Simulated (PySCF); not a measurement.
# sulfanylsilane (SiH4S): core binding energies at several levels of theory

How much do the core binding energies of sulfanylsilane (SiH4S) (`[SiH3]S`) depend on the level of theory, and what does each level cost?

The runs use PySCF 2.14.0, with density-fitted response routines of our own; the level of theory stands in each step. All values are computed, except where a source is named. Atoms are numbered from 0 throughout.

## 1. Starting geometry

6 atoms, charge 0, multiplicity 1; geometry from: GFN2-xTB. The atoms were then displaced at random by about 0.01 Å, so the start is not that level's minimum.

Bonds of the start (Å): Si0–S1 2.13, Si0–H2 1.44, Si0–H3 1.47, Si0–H4 1.46, S1–H5 1.32.

## 2. Optimising the geometry at PBE0-D3(BJ)/def2-SVP

The job: settings as JSON, then the geometry in Å.

```
{"job": {"xc": "PBE0", "basis": "def2-SVP", "d3": "d3bj", "grid": 1, "shake": 0.01, "kind": "geom"}, "charge": 0, "multiplicity": 1}
Si    -0.559660    -0.035010     0.016400
S      1.388820     0.800010    -0.207970
H     -0.704780    -0.563530     1.348240
H     -1.406430     1.141400    -0.208570
H     -0.745710    -1.056370    -1.005810
H      2.051930    -0.316520     0.013050
```

Command:

```
OMP_NUM_THREADS=1 python probes_run.py task.json out
```

One launch serves the whole session: the jobs run in the order shown.

What it wrote:

```text
step   0  E = -689.61833276  max force = 0.020202
step   1  E = -689.62169794  max force = 0.005203
step   2  E = -689.62179688  max force = 0.000739
step   3  E = -689.62179989  max force = 0.000204
optimisation converged
```

It took 5.2 s on 1 thread of Intel Xeon Platinum 8259CL at 2.50GHz, shared host; peak memory 0.28 GiB.

Step by step:

| step | energy from step 0 (eV) | largest force component (eV/Å) |
| --- | --- | --- |
| 0 | 0.0000 | 1.0388 |
| 1 | -0.0916 | 0.2675 |
| 2 | -0.0943 | 0.0380 |
| 3 | -0.0943 | 0.0105 |

Close pairs (by a distance rule), those that changed most:

| bond | before (Å) | after (Å) | change (Å) |
| --- | --- | --- | --- |
| Si0–H2 | 1.440 | 1.494 | +0.053 |
| Si0–H4 | 1.457 | 1.494 | +0.037 |
| S1–H5 | 1.317 | 1.351 | +0.034 |
| Si0–H3 | 1.467 | 1.490 | +0.023 |
| Si0–S1 | 2.132 | 2.148 | +0.016 |

The final coordinates are the input of the step that follows.

| at the end point | value |
| --- | --- |
| point group (found at 0.08 Å tolerance) | Cs |
| rotational constants (GHz, main isotopes) | 65.388, 6.235, 6.100 |
| dipole moment (D) | 1.21 |

## 3. X-ray photoelectron lines: SCAN, X2C

The job: settings as JSON, then the geometry in Å.

```
{"job": {"kind": "xps"}, "charge": 0, "multiplicity": 1}
Si    -0.494789    -0.117101     0.001718
S      1.468327     0.731784    -0.193556
H     -0.720892    -0.690945     1.361961
H     -1.428256     1.021715    -0.225762
H     -0.745382    -1.185646    -1.011297
H      2.121227    -0.429046     0.034864
```

Level: delta-SCF UKS SCAN, pcX-2 on the ionised atom, pcseg-1 elsewhere, spin-free X2C.

What it wrote:

```text
ground state, core basis on atom 0 (Si), 98 functions
  cycle   1  E = -691.70933901  |g| = 2.33e-01
  cycle   2  E = -691.69799671  |g| = 2.94e-01
  cycle   3  E = -691.72555057  |g| = 2.92e-02
  cycle   4  E = -691.72587099  |g| = 1.09e-02
  cycle   5  E = -691.72591836  |g| = 3.62e-03
  cycle   6  E = -691.72592322  |g| = 4.32e-04
  E(ground) = -691.72811624 Eh
hole in Si 1s of atom 0
  cycle   1  E = -622.77462813  |g| = 4.35e+00
  cycle   2  E = -622.75509259  |g| = 2.17e+00
  cycle   3  E = -623.31385533  |g| = 8.52e-01
  cycle   4  E = -623.74020463  |g| = 3.52e-01
  cycle   5  E = -623.82530377  |g| = 7.96e-02
  cycle   6  E = -623.82903766  |g| = 3.31e-02
  cycle   7  E = -623.82977607  |g| = 8.45e-03
  cycle   8  E = -623.82981987  |g| = 2.12e-03
  cycle   9  E = -623.82982274  |g| = 5.14e-04
  cycle  10  E = -623.82982283  |g| = 2.57e-04
  E(ion) = -623.84098529 Eh   <S^2> = 0.7526   hole on atom = 1.000   binding energy = 1847.303 eV
hole in Si 2p of atom 0
  cycle   1  E = -687.43332529  |g| = 1.23e+00
  cycle   2  E = -687.19029651  |g| = 1.17e+00
  cycle   3  E = -687.66058257  |g| = 3.54e-01
  cycle   4  E = -687.74718785  |g| = 1.01e-01
  cycle   5  E = -687.75392095  |g| = 2.69e-02
  cycle   6  E = -687.75438733  |g| = 8.13e-03
  cycle   7  E = -687.75442602  |g| = 1.98e-03
  cycle   8  E = -687.75443059  |g| = 3.56e-04
  E(ion) = -687.76898255 Eh   <S^2> = 0.7524   hole on atom = 1.002   binding energy = 107.734 eV
  2p3/2 = 107.491 eV   2p1/2 = 108.116 eV
ground state, core basis on atom 1 (S), 98 functions
  cycle   1  E = -691.77783209  |g| = 4.06e-01
  cycle   2  E = -691.77777854  |g| = 4.08e-02
  cycle   3  E = -691.77744193  |g| = 5.15e-02
  cycle   4  E = -691.77828952  |g| = 5.19e-03
  cycle   5  E = -691.77829367  |g| = 1.06e-03
  cycle   6  E = -691.77829249  |g| = 1.20e-04
  E(ground) = -691.80816751 Eh
hole in S 1s of atom 1
  cycle   1  E = -599.53686692  |g| = 5.08e+00
  cycle   2  E = -599.99649133  |g| = 2.09e+00
  cycle   3  E = -600.48286440  |g| = 7.37e-01
  cycle   4  E = -600.71221531  |g| = 2.57e-01
  cycle   5  E = -600.74436671  |g| = 4.72e-02
  cycle   6  E = -600.74529750  |g| = 1.53e-02
  cycle   7  E = -600.74540058  |g| = 2.97e-03
  cycle   8  E = -600.74540636  |g| = 2.81e-04
  E(ion) = -600.76657916 Eh   <S^2> = 0.7514   hole on atom = 1.000   binding energy = 2477.368 eV
hole in S 2p of atom 1
  cycle   1  E = -685.09613472  |g| = 1.52e+00
  cycle   2  E = -685.12207729  |g| = 1.17e+00
  cycle   3  E = -685.50795048  |g| = 2.03e-01
  cycle   4  E = -685.52744199  |g| = 7.30e-02
  cycle   5  E = -685.53017214  |g| = 2.62e-02
  cycle   6  E = -685.53052086  |g| = 6.21e-03
  cycle   7  E = -685.53054590  |g| = 9.48e-04
  cycle   8  E = -685.53054584  |g| = 7.10e-04
  cycle   9  E = -685.53054551  |g| = 1.48e-04
  E(ion) = -685.56713206 Eh   <S^2> = 0.7529   hole on atom = 1.001   binding energy = 169.827 eV
  2p3/2 = 169.577 eV   2p1/2 = 170.823 eV
```

Wall time 8.4 s (1 thread of Intel Xeon Platinum 8259CL at 2.50GHz, shared host); peak memory 0.32 GiB.

Binding energies by hole, beside the orbital energy of the ground state; the difference holds orbital relaxation and, for a density functional, its self-interaction error:

| hole | stands for | environment | ΔSCF (eV; 2p as the shell's mean) | −ε (eV) | ⟨S²⟩ |
| --- | --- | --- | --- | --- | --- |
| Si1s on Si0 | Si0 | silicon bonded to S, 3 H | 1847.30 | 1794.1 | 0.753 |
| Si2p on Si0 | Si0 | silicon bonded to S, 3 H | 107.70 | 96.9 | 0.752 |
| S1s on S1 | S1 | sulfur bonded to Si, H | 2477.37 | 2415.0 | 0.751 |
| S2p on S1 | S1 | sulfur bonded to Si, H | 169.99 | 158.2 | 0.753 |

With the spin-orbit splitting: Si0 2p3/2 107.49, 2p1/2 108.12 eV; S1 2p3/2 169.58, 2p1/2 170.82 eV. The table gives each 2p level as the mean over the whole 2p shell (two parts 2p3/2, one part 2p1/2), which differs a little from the single hole in the log.

## 4. Core-electron binding energies: B3LYP, X2C

Settings changed since step 3:

```diff
@@ -1,2 +1,2 @@
-{"job": {"kind": "xps"}, "charge": 0, "multiplicity": 1}
+{"job": {"kind": "xps", "xc": "B3LYP"}, "charge": 0, "multiplicity": 1}
 Si    -0.494789    -0.117101     0.001718
```

Method: delta-SCF UKS B3LYP, pcX-2 on the ionised atom, pcseg-1 elsewhere, spin-free X2C.

What it wrote:

```text
ground state, core basis on atom 0 (Si), 98 functions
  cycle   1  E = -691.71512978  |g| = 2.08e-01
  cycle   2  E = -691.71316002  |g| = 2.23e-01
  cycle   3  E = -691.72927862  |g| = 1.62e-02
  cycle   4  E = -691.72937630  |g| = 5.60e-03
  cycle   5  E = -691.72938893  |g| = 1.57e-03
  cycle   6  E = -691.72938923  |g| = 2.46e-04
  E(ground) = -691.72925579 Eh
hole in Si 1s of atom 0
  cycle   1  E = -622.81567889  |g| = 4.39e+00
  cycle   2  E = -623.02693154  |g| = 2.06e+00
  cycle   3  E = -623.58158239  |g| = 6.98e-01
  cycle   4  E = -623.83510343  |g| = 2.83e-01
  cycle   5  E = -623.89080570  |g| = 4.67e-02
  cycle   6  E = -623.89213261  |g| = 1.65e-02
  cycle   7  E = -623.89232071  |g| = 2.88e-03
  cycle   8  E = -623.89232587  |g| = 3.53e-04
  E(ion) = -623.89219914 Eh   <S^2> = 0.7519   hole on atom = 1.000   binding energy = 1845.940 eV
hole in Si 2p of atom 0
  cycle   1  E = -687.44452462  |g| = 1.22e+00
  cycle   2  E = -687.35864519  |g| = 1.06e+00
  cycle   3  E = -687.72734089  |g| = 2.46e-01
  cycle   4  E = -687.76787295  |g| = 7.19e-02
  cycle   5  E = -687.77140000  |g| = 1.60e-02
  cycle   6  E = -687.77157037  |g| = 2.96e-03
  cycle   7  E = -687.77157628  |g| = 5.96e-04
  cycle   8  E = -687.77157728  |g| = 1.74e-04
  E(ion) = -687.77147719 Eh   <S^2> = 0.7529   hole on atom = 1.002   binding energy = 107.697 eV
  2p3/2 = 107.452 eV   2p1/2 = 108.072 eV
ground state, core basis on atom 1 (S), 98 functions
  cycle   1  E = -691.79707023  |g| = 2.23e-01
  cycle   2  E = -691.79723056  |g| = 3.64e-02
  cycle   3  E = -691.79729851  |g| = 1.94e-02
  cycle   4  E = -691.79737078  |g| = 3.15e-03
  cycle   5  E = -691.79737308  |g| = 4.29e-04
  E(ground) = -691.79717385 Eh
hole in S 1s of atom 1
  cycle   1  E = -599.63814475  |g| = 5.14e+00
  cycle   2  E = -600.15228799  |g| = 2.08e+00
  cycle   3  E = -600.66632912  |g| = 6.18e-01
  cycle   4  E = -600.81537085  |g| = 1.85e-01
  cycle   5  E = -600.83344709  |g| = 2.41e-02
  cycle   6  E = -600.83371662  |g| = 6.83e-03
  cycle   7  E = -600.83373708  |g| = 2.65e-04
  cycle   8  E = -600.83373751  |g| = 1.04e-04
  E(ion) = -600.83352569 Eh   <S^2> = 0.7515   hole on atom = 1.000   binding energy = 2475.247 eV
hole in S 2p of atom 1
  cycle   1  E = -685.14388627  |g| = 1.52e+00
  cycle   2  E = -685.21492551  |g| = 1.13e+00
  cycle   3  E = -685.55680629  |g| = 1.25e-01
  cycle   4  E = -685.56456619  |g| = 5.34e-02
  cycle   5  E = -685.56609680  |g| = 1.02e-02
  cycle   6  E = -685.56614968  |g| = 6.16e-04
  cycle   7  E = -685.56615034  |g| = 2.18e-04
  E(ion) = -685.56594713 Eh   <S^2> = 0.7518   hole on atom = 1.001   binding energy = 169.560 eV
  2p3/2 = 169.262 eV   2p1/2 = 170.491 eV
```

Run time: 8.9 s. Hardware: 1 thread of Intel Xeon Platinum 8259CL at 2.50GHz, shared host; peak memory 0.37 GiB.

Binding energies by hole, beside the orbital energy of the ground state; the difference holds orbital relaxation and, for a density functional, its self-interaction error:

| hole | stands for | environment | ΔSCF (eV; 2p as the shell's mean) | −ε (eV) | ⟨S²⟩ |
| --- | --- | --- | --- | --- | --- |
| Si1s on Si0 | Si0 | silicon bonded to S, 3 H | 1845.94 | 1803.6 | 0.752 |
| Si2p on Si0 | Si0 | silicon bonded to S, 3 H | 107.66 | 99.5 | 0.753 |
| S1s on S1 | S1 | sulfur bonded to Si, H | 2475.25 | 2425.2 | 0.751 |
| S2p on S1 | S1 | sulfur bonded to Si, H | 169.67 | 160.4 | 0.752 |

With the spin-orbit splitting: Si0 2p3/2 107.45, 2p1/2 108.07 eV; S1 2p3/2 169.26, 2p1/2 170.49 eV. The table gives each 2p level as the mean over the whole 2p shell (two parts 2p3/2, one part 2p1/2), which differs a little from the single hole in the log.

## 5. X-ray photoelectron lines: PBE0, X2C

Settings changed since step 4:

```diff
@@ -1,2 +1,2 @@
-{"job": {"kind": "xps", "xc": "B3LYP"}, "charge": 0, "multiplicity": 1}
+{"job": {"kind": "xps", "xc": "PBE0"}, "charge": 0, "multiplicity": 1}
 Si    -0.494789    -0.117101     0.001718
```

Level: delta-SCF UKS PBE0, pcX-2 on the ionised atom, pcseg-1 elsewhere, spin-free X2C.

What it wrote:

```text
ground state, core basis on atom 0 (Si), 98 functions
  cycle   1  E = -691.40176106  |g| = 2.00e-01
  cycle   2  E = -691.40228908  |g| = 1.96e-01
  cycle   3  E = -691.41468809  |g| = 1.38e-02
  cycle   4  E = -691.41475815  |g| = 4.92e-03
  cycle   5  E = -691.41476769  |g| = 1.25e-03
  cycle   6  E = -691.41476703  |g| = 1.99e-04
  E(ground) = -691.41454703 Eh
hole in Si 1s of atom 0
  cycle   1  E = -622.53231643  |g| = 4.38e+00
  cycle   2  E = -622.88756304  |g| = 1.92e+00
  cycle   3  E = -623.37783873  |g| = 6.07e-01
  cycle   4  E = -623.56966235  |g| = 2.34e-01
  cycle   5  E = -623.60796761  |g| = 3.36e-02
  cycle   6  E = -623.60865514  |g| = 1.13e-02
  cycle   7  E = -623.60874226  |g| = 2.01e-03
  cycle   8  E = -623.60874434  |g| = 3.08e-04
  E(ion) = -623.60853007 Eh   <S^2> = 0.7520   hole on atom = 1.000   binding energy = 1845.096 eV
hole in Si 2p of atom 0
  cycle   1  E = -687.14297562  |g| = 1.22e+00
  cycle   2  E = -687.12734729  |g| = 9.67e-01
  cycle   3  E = -687.43476263  |g| = 2.17e-01
  cycle   4  E = -687.46656942  |g| = 5.99e-02
  cycle   5  E = -687.46904187  |g| = 1.20e-02
  cycle   6  E = -687.46913890  |g| = 2.41e-03
  cycle   7  E = -687.46914271  |g| = 6.23e-04
  cycle   8  E = -687.46914253  |g| = 2.07e-04
  E(ion) = -687.46894849 Eh   <S^2> = 0.7537   hole on atom = 1.002   binding energy = 107.365 eV
  2p3/2 = 107.122 eV   2p1/2 = 107.740 eV
ground state, core basis on atom 1 (S), 98 functions
  cycle   1  E = -691.48386004  |g| = 2.77e-01
  cycle   2  E = -691.48398015  |g| = 2.66e-02
  cycle   3  E = -691.48401190  |g| = 1.46e-02
  cycle   4  E = -691.48404767  |g| = 1.95e-03
  cycle   5  E = -691.48404976  |g| = 2.27e-04
  E(ground) = -691.48391126 Eh
hole in S 1s of atom 1
  cycle   1  E = -599.34781710  |g| = 5.13e+00
  cycle   2  E = -599.95835370  |g| = 1.95e+00
  cycle   3  E = -600.42397863  |g| = 5.28e-01
  cycle   4  E = -600.53178357  |g| = 1.52e-01
  cycle   5  E = -600.54390559  |g| = 1.95e-02
  cycle   6  E = -600.54407967  |g| = 4.86e-03
  cycle   7  E = -600.54409012  |g| = 2.48e-04
  E(ion) = -600.54390920 Eh   <S^2> = 0.7515   hole on atom = 1.000   binding energy = 2474.604 eV
hole in S 2p of atom 1
  cycle   1  E = -684.83740760  |g| = 1.51e+00
  cycle   2  E = -684.96343907  |g| = 1.04e+00
  cycle   3  E = -685.25306848  |g| = 1.07e-01
  cycle   4  E = -685.25878168  |g| = 4.56e-02
  cycle   5  E = -685.25988910  |g| = 8.29e-03
  cycle   6  E = -685.25992291  |g| = 6.34e-04
  cycle   7  E = -685.25992357  |g| = 1.89e-04
  E(ion) = -685.25974839 Eh   <S^2> = 0.7521   hole on atom = 1.001   binding energy = 169.368 eV
  2p3/2 = 169.068 eV   2p1/2 = 170.293 eV
```

Wall time 8.8 s (1 thread of Intel Xeon Platinum 8259CL at 2.50GHz, shared host); peak memory 0.37 GiB.

Binding energies by hole, beside the orbital energy of the ground state; the difference holds orbital relaxation and, for a density functional, its self-interaction error:

| hole | stands for | environment | ΔSCF (eV; 2p as the shell's mean) | −ε (eV) | ⟨S²⟩ |
| --- | --- | --- | --- | --- | --- |
| Si1s on Si0 | Si0 | silicon bonded to S, 3 H | 1845.10 | 1807.4 | 0.752 |
| Si2p on Si0 | Si0 | silicon bonded to S, 3 H | 107.33 | 100.2 | 0.754 |
| S1s on S1 | S1 | sulfur bonded to Si, H | 2474.60 | 2429.8 | 0.752 |
| S2p on S1 | S1 | sulfur bonded to Si, H | 169.48 | 161.6 | 0.752 |

With the spin-orbit splitting: Si0 2p3/2 107.12, 2p1/2 107.74 eV; S1 2p3/2 169.07, 2p1/2 170.29 eV. The table gives each 2p level as the mean over the whole 2p shell (two parts 2p3/2, one part 2p1/2), which differs a little from the single hole in the log.

## 6. Core holes by ΔSCF: PBE, X2C

Settings changed since step 5:

```diff
@@ -1,2 +1,2 @@
-{"job": {"kind": "xps", "xc": "PBE0"}, "charge": 0, "multiplicity": 1}
+{"job": {"kind": "xps", "xc": "PBE"}, "charge": 0, "multiplicity": 1}
 Si    -0.494789    -0.117101     0.001718
```

With the program's defaults for keys left out, this is: delta-SCF UKS PBE, pcX-2 on the ionised atom, pcseg-1 elsewhere, spin-free X2C.

What it wrote:

```text
ground state, core basis on atom 0 (Si), 98 functions
  cycle   1  E = -691.33912560  |g| = 2.19e-01
  cycle   2  E = -691.32676144  |g| = 2.89e-01
  cycle   3  E = -691.35430820  |g| = 3.49e-02
  cycle   4  E = -691.35479369  |g| = 1.06e-02
  cycle   5  E = -691.35483626  |g| = 4.30e-03
  cycle   6  E = -691.35484243  |g| = 2.88e-04
  E(ground) = -691.35457220 Eh
hole in Si 1s of atom 0
  cycle   1  E = -622.50644030  |g| = 4.41e+00
  cycle   2  E = -622.18142063  |g| = 2.42e+00
  cycle   3  E = -622.86138193  |g| = 1.00e+00
  cycle   4  E = -623.43107666  |g| = 4.70e-01
  cycle   5  E = -623.58177881  |g| = 1.14e-01
  cycle   6  E = -623.58947224  |g| = 5.00e-02
  cycle   7  E = -623.59132075  |g| = 1.00e-02
  cycle   8  E = -623.59138542  |g| = 1.34e-03
  cycle   9  E = -623.59138645  |g| = 5.19e-04
  cycle  10  E = -623.59138693  |g| = 4.98e-05
  E(ion) = -623.59112732 Eh   <S^2> = 0.7515   hole on atom = 1.000   binding energy = 1843.937 eV
hole in Si 2p of atom 0
  cycle   1  E = -687.09270201  |g| = 1.23e+00
  cycle   2  E = -686.67738207  |g| = 1.34e+00
  cycle   3  E = -687.29885954  |g| = 3.96e-01
  cycle   4  E = -687.40958768  |g| = 1.26e-01
  cycle   5  E = -687.42037508  |g| = 3.81e-02
  cycle   6  E = -687.42134151  |g| = 8.38e-03
  cycle   7  E = -687.42138433  |g| = 1.56e-03
  cycle   8  E = -687.42138551  |g| = 2.86e-04
  E(ion) = -687.42115463 Eh   <S^2> = 0.7521   hole on atom = 1.002   binding energy = 107.034 eV
  2p3/2 = 106.780 eV   2p1/2 = 107.405 eV
ground state, core basis on atom 1 (S), 98 functions
  cycle   1  E = -691.42405406  |g| = 3.54e-01
  cycle   2  E = -691.42413267  |g| = 4.49e-02
  cycle   3  E = -691.42411267  |g| = 3.51e-02
  cycle   4  E = -691.42441223  |g| = 6.60e-03
  cycle   5  E = -691.42442407  |g| = 1.42e-03
  cycle   6  E = -691.42442370  |g| = 1.88e-04
  E(ground) = -691.42421905 Eh
hole in S 1s of atom 1
  cycle   1  E = -599.32886573  |g| = 5.17e+00
  cycle   2  E = -599.51920493  |g| = 2.36e+00
  cycle   3  E = -600.05860361  |g| = 9.49e-01
  cycle   4  E = -600.47318253  |g| = 3.19e-01
  cycle   5  E = -600.53079840  |g| = 6.75e-02
  cycle   6  E = -600.53309519  |g| = 2.28e-02
  cycle   7  E = -600.53337710  |g| = 8.99e-04
  cycle   8  E = -600.53337689  |g| = 6.15e-04
  cycle   9  E = -600.53337747  |g| = 1.36e-04
  E(ion) = -600.53313700 Eh   <S^2> = 0.7512   hole on atom = 1.000   binding energy = 2473.272 eV
hole in S 2p of atom 1
  cycle   1  E = -684.78995579  |g| = 1.52e+00
  cycle   2  E = -684.65346775  |g| = 1.33e+00
  cycle   3  E = -685.18202530  |g| = 2.21e-01
  cycle   4  E = -685.20904756  |g| = 9.71e-02
  cycle   5  E = -685.21450320  |g| = 2.52e-02
  cycle   6  E = -685.21487599  |g| = 1.01e-03
  cycle   7  E = -685.21487594  |g| = 6.39e-04
  cycle   8  E = -685.21487613  |g| = 1.04e-04
  E(ion) = -685.21464175 Eh   <S^2> = 0.7513   hole on atom = 1.001   binding energy = 168.971 eV
  2p3/2 = 168.693 eV   2p1/2 = 169.933 eV
```

Wall time 6.3 s (1 thread of Intel Xeon Platinum 8259CL at 2.50GHz, shared host); peak memory 0.37 GiB.

The holes in one table. −ε is the ground-state orbital energy:

| hole | stands for | environment | ΔSCF (eV; 2p as the shell's mean) | −ε (eV) | ⟨S²⟩ |
| --- | --- | --- | --- | --- | --- |
| Si1s on Si0 | Si0 | silicon bonded to S, 3 H | 1843.94 | 1784.2 | 0.752 |
| Si2p on Si0 | Si0 | silicon bonded to S, 3 H | 106.99 | 94.7 | 0.752 |
| S1s on S1 | S1 | sulfur bonded to Si, H | 2473.27 | 2403.0 | 0.751 |
| S2p on S1 | S1 | sulfur bonded to Si, H | 169.11 | 154.9 | 0.751 |

With the spin-orbit splitting: Si0 2p3/2 106.78, 2p1/2 107.41 eV; S1 2p3/2 168.69, 2p1/2 169.93 eV. The table gives each 2p level as the mean over the whole 2p shell (two parts 2p3/2, one part 2p1/2), which differs a little from the single hole in the log.

## 7. X-ray photoelectron lines: HF, X2C

Settings changed since step 6:

```diff
@@ -1,2 +1,2 @@
-{"job": {"kind": "xps", "xc": "PBE"}, "charge": 0, "multiplicity": 1}
+{"job": {"kind": "xps", "xc": "HF"}, "charge": 0, "multiplicity": 1}
 Si    -0.494789    -0.117101     0.001718
```

Level: delta-SCF UKS HF, pcX-2 on the ionised atom, pcseg-1 elsewhere, spin-free X2C.

What it wrote:

```text
ground state, core basis on atom 0 (Si), 98 functions
  cycle   1  E = -690.33706142  |g| = 2.75e-01
  cycle   2  E = -690.36824996  |g| = 9.17e-02
  cycle   3  E = -690.37135570  |g| = 2.74e-02
  cycle   4  E = -690.37178224  |g| = 4.73e-03
  cycle   5  E = -690.37179722  |g| = 1.27e-03
  cycle   6  E = -690.37179852  |g| = 2.86e-04
  E(ground) = -690.37179852 Eh
hole in Si 1s of atom 0
  cycle   1  E = -621.39956429  |g| = 4.32e+00
  cycle   2  E = -622.33266826  |g| = 1.02e+00
  cycle   3  E = -622.44581627  |g| = 1.02e-01
  cycle   4  E = -622.44986115  |g| = 2.42e-02
  cycle   5  E = -622.45024526  |g| = 5.73e-03
  cycle   6  E = -622.45030834  |g| = 2.68e-03
  cycle   7  E = -622.45032918  |g| = 1.29e-03
  cycle   8  E = -622.45033474  |g| = 6.51e-04
  cycle   9  E = -622.45033627  |g| = 2.51e-04
  E(ion) = -622.45033627 Eh   <S^2> = 0.7555   hole on atom = 1.000   binding energy = 1848.237 eV
hole in Si 2p of atom 0
  cycle   1  E = -686.11275907  |g| = 1.20e+00
  cycle   2  E = -686.39238488  |g| = 4.15e-01
  cycle   3  E = -686.43093867  |g| = 3.72e-02
  cycle   4  E = -686.43190875  |g| = 1.46e-02
  cycle   5  E = -686.43215280  |g| = 6.78e-03
  cycle   6  E = -686.43228302  |g| = 3.44e-03
  cycle   7  E = -686.43232694  |g| = 1.53e-03
  cycle   8  E = -686.43233596  |g| = 6.33e-04
  cycle   9  E = -686.43233736  |g| = 2.01e-04
  E(ion) = -686.43233736 Eh   <S^2> = 0.7662   hole on atom = 1.002   binding energy = 107.198 eV
  2p3/2 = 106.987 eV   2p1/2 = 107.581 eV
ground state, core basis on atom 1 (S), 98 functions
  cycle   1  E = -690.43932146  |g| = 9.87e-02
  cycle   2  E = -690.43951939  |g| = 8.24e-03
  cycle   3  E = -690.43952976  |g| = 2.03e-03
  cycle   4  E = -690.43953109  |g| = 6.54e-04
  cycle   5  E = -690.43953140  |g| = 1.60e-04
  E(ground) = -690.43953140 Eh
hole in S 1s of atom 1
  cycle   1  E = -598.19524733  |g| = 5.05e+00
  cycle   2  E = -599.23826223  |g| = 1.12e+00
  cycle   3  E = -599.36270820  |g| = 1.09e-01
  cycle   4  E = -599.36542571  |g| = 1.58e-02
  cycle   5  E = -599.36552868  |g| = 3.71e-03
  cycle   6  E = -599.36554607  |g| = 1.83e-03
  cycle   7  E = -599.36555280  |g| = 9.20e-04
  cycle   8  E = -599.36555516  |g| = 3.60e-04
  E(ion) = -599.36555516 Eh   <S^2> = 0.7537   hole on atom = 1.000   binding energy = 2478.249 eV
hole in S 2p of atom 1
  cycle   1  E = -683.80195001  |g| = 1.49e+00
  cycle   2  E = -684.16744113  |g| = 5.27e-01
  cycle   3  E = -684.21574008  |g| = 2.59e-02
  cycle   4  E = -684.21611959  |g| = 8.20e-03
  cycle   5  E = -684.21617827  |g| = 3.24e-03
  cycle   6  E = -684.21619270  |g| = 1.13e-03
  cycle   7  E = -684.21619496  |g| = 4.63e-04
  E(ion) = -684.21619496 Eh   <S^2> = 0.7573   hole on atom = 1.001   binding energy = 169.346 eV
  2p3/2 = 168.970 eV   2p1/2 = 170.156 eV
```

Wall time 4.4 s (1 thread of Intel Xeon Platinum 8259CL at 2.50GHz, shared host); peak memory 0.37 GiB.

Binding energies by hole, beside the orbital energy of the ground state; the difference holds orbital relaxation and, for a density functional, its self-interaction error:

| hole | stands for | environment | ΔSCF (eV; 2p as the shell's mean) | −ε (eV) | ⟨S²⟩ |
| --- | --- | --- | --- | --- | --- |
| Si1s on Si0 | Si0 | silicon bonded to S, 3 H | 1848.24 | 1876.8 | 0.756 |
| Si2p on Si0 | Si0 | silicon bonded to S, 3 H | 107.19 | 115.9 | 0.766 |
| S1s on S1 | S1 | sulfur bonded to Si, H | 2478.25 | 2510.1 | 0.754 |
| S2p on S1 | S1 | sulfur bonded to Si, H | 169.37 | 180.6 | 0.757 |

With the spin-orbit splitting: Si0 2p3/2 106.99, 2p1/2 107.58 eV; S1 2p3/2 168.97, 2p1/2 170.16 eV. The table gives each 2p level as the mean over the whole 2p shell (two parts 2p3/2, one part 2p1/2), which differs a little from the single hole in the log.

[end of part 1 of 2]
